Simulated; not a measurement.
Rutile MgF₂: elastic constant C12 by level of theory

No measured value is used here.

```json
[
 {"level (code)": "LDA", "value (GPa)": "106", "cell (Å³/atom)": "10.42"},
 {"level (code)": "PBE", "value (GPa)": "78.9", "cell (Å³/atom)": "11.38"},
 {"level (code)": "PBEsol", "value (GPa)": "88.1", "cell (Å³/atom)": "10.98"},
 {"level (code)": "r²SCAN", "value (GPa)": "96.3", "cell (Å³/atom)": "10.84"}
]
```

Each level is taken at its own relaxed cell. Cutoffs differ between the levels. The program's density-functional and Hartree–Fock values are scalar-relativistic unless marked +SOC, with PAW data made under PBE.

The program is a code for electronic structure.
